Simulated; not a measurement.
Input file:

```yaml
crystal:
  periodic: [false, false, false]
  atoms:
    - {symbol: N, position_ang: [-0.146982, -0.031601, -0.049186]}
    - {symbol: H, position_ang: [-0.444262, 0.936233, -0.049186]}
    - {symbol: H, position_ang: [-0.444261, -0.433900, 0.831073]}
    - {symbol: H, position_ang: [1.055018, -0.031600, -0.049187]}
    - {symbol: H, position_ang: [1.876018, -0.031600, -0.049187]}
basis:
  gaussian: {orbitals: 6-31G}
magnetization: {spin_polarized: true, initial_magnetization: 1}
hamiltonian: {pseudopotentials: {relativity: none}}
correlation: {method: ccsd, electrons: outside_noble_gas}
scf: {lower_state_search: light}
output: {forces: true}
```

```sh
$ dft run in.yaml --threads 1 --pin off --events-out ev --progress --plain --max-ram 2393MiB
```

(1) Roughly how long does this take on 1 thread of Arm Neoverse V1, shared host, and how much host memory?

```
260 factors; integrals over basis functions are off by at most 7.2e-4 eV
mean field evaluation 1: about -1539.1495 eV, gradient 1.6e1 eV
mean field evaluation 2: about -1539.1484 eV, gradient 1.6e1 eV
mean field evaluation 4: about -1540.4957 eV, gradient 1.8e0 eV
mean field evaluation 8: about -1540.5339 eV, gradient 5.4e-2 eV
mean field evaluation 16: about -1540.5310 eV, gradient 5.4e-1 eV
mean field evaluation 32: about -1538.0840 eV, gradient 1.4e-3 eV
mean field -1540.53399809 eV, -56.6135802185 hartree, gradient 3.0e-6 eV, S^2 0.780795; 1 other end points of the search recorded, 0 dependent functions left out
determinant -1540.53399809 eV, -56.6135802185 hartree, with singles and doubles -1544.22579672 eV, -56.7492513158 hartree
determinant -1538.08395041 eV, -56.5235426267 hartree, with singles and doubles -1541.59233294 eV, -56.6524733066 hartree
1 core orbitals not correlated: weight in the atoms' cores, before any rotation towards them, 1.000 or more for the frozen orbitals, at most 0.000 for the correlated occupied ones
reference -1540.53399809 eV, -56.6135802185 hartree; 5, 4 occupied and 11, 12 virtual orbitals, 260 factors
second order -3.17767542 eV of doubles, -0.00000000 eV of singles
cycle   1  -3.69174507 eV  change    5.4e-5 eV  update   3.2e-4
cycle   2  -3.69172479 eV  change    2.0e-5 eV  update   2.0e-4
cycle   3  -3.69171673 eV  change    8.1e-6 eV  update   4.8e-5
cycle   4  -3.69173082 eV  change   -1.4e-5 eV  update   2.0e-5
cycle   5  -3.69175808 eV  change   -2.7e-5 eV  update   7.0e-6
cycle   6  -3.69176186 eV  change   -3.8e-6 eV  update   3.9e-6
cycle   7  -3.69175878 eV  change    3.1e-6 eV  update   2.5e-6
cycle   8  -3.69175697 eV  change    1.8e-6 eV  update   8.7e-7
the calculation of the forces begins
Total energy: -1544.22575507 eV, -56.7492497850 hartree
Atom 0 at    -0.146982    -0.031601    -0.049186 Å, force    -1.276589    -0.373813    -0.581842 eV/Å
Atom 1 at    -0.444262     0.936233    -0.049186 Å, force    -0.019030     0.931264    -0.162887 eV/Å
Atom 2 at    -0.444261    -0.433900     0.831073 Å, force    -0.019029    -0.535247     0.779292 eV/Å
Atom 3 at     1.055018    -0.031600    -0.049187 Å, force    -1.215622    -0.185002    -0.287957 eV/Å
Atom 4 at     1.876018    -0.031600    -0.049187 Å, force     2.530271     0.162798     0.253394 eV/Å
Dipole moment:    -0.057193     0.234009     0.364237 e Å
```

Forces (eV/Å):
```
N   -1.277 -0.374 -0.582
H   -0.019  0.931 -0.163
H   -0.019 -0.535  0.779
H   -1.216 -0.185 -0.288
H    2.530  0.163  0.253
```

## Answers

(1) 0.42 s wall and 0.13 GiB.
